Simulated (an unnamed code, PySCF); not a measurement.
System: sum formula HBO, net charge 0, singlet state. 
Structure (B3LYP-D3(BJ)/def2-TZVP (unnamed code) minimum search):
```xyz
3

H      0.0000     0.0000    -1.7698
B      0.0000     0.0000    -0.6017
O      0.0000     0.0000     0.5973
```


Property: enthalpy of formation at 298 K (from the atomisation energy, B3LYP-D3(BJ)/def2-TZVP harmonic zero-point and thermal terms from PySCF, and the atoms' enthalpies of formation in the G2/97 table, which holds older values for B and Si; no spin-orbit terms, and no core term in the frozen-core levels), in kJ/mol. Correlated levels leave the core frozen unless marked. Open shells are spin-unrestricted. No spin-orbit coupling. No relativistic terms. The coupled-cluster limit lacks core correlation, which all-electron functionals hold. Basis-set limits of correlation are two-point, X^-3; Hartree-Fock from the larger set (for Q and 5 zeta extrapolated as (X+1)exp(-9√X)). [CCSD(T)-MP2]/basis is that difference in the basis named.

| level | program | enthalpy of formation at 298 K (kJ/mol) | minus last row |
|---|---|---|---|
| HF/def2-TZVPD | PySCF | 124.2 | 350.4 |
| HF/aug-cc-pVQZ | unnamed code | 120.2 | 346.4 |
| B3LYP-D3(BJ)/def2-TZVPD | unnamed code + dftd3 | -234.3 | -8.1 |
| MP2/CBS(def2-TZVPP,def2-QZVPP) | unnamed code | -287.9 | -61.7 |
| CCSD/cc-pVTZ | unnamed code | -165.9 | 60.3 |
| CCSD/CBS(cc-pVQZ,cc-pV5Z) | unnamed code | -196.7 | 29.5 |
| RI-MP2/CBS(def2-TZVPP,def2-QZVPP)+[CCSD(T)-MP2]/def2-SVP | unnamed code | -231.4 | -5.2 |
| RI-MP2/CBS(def2-TZVPPD,def2-QZVPPD)+[CCSD(T)-MP2]/def2-TZVPPD | unnamed code | -224.8 | 1.4 |
| CCSD(T)/CBS(cc-pVTZ,cc-pVQZ) | unnamed code | -227.2 | -1.0 |
| CCSD(T)/CBS(cc-pVQZ,cc-pV5Z) | unnamed code | -226.2 | 0.0 |
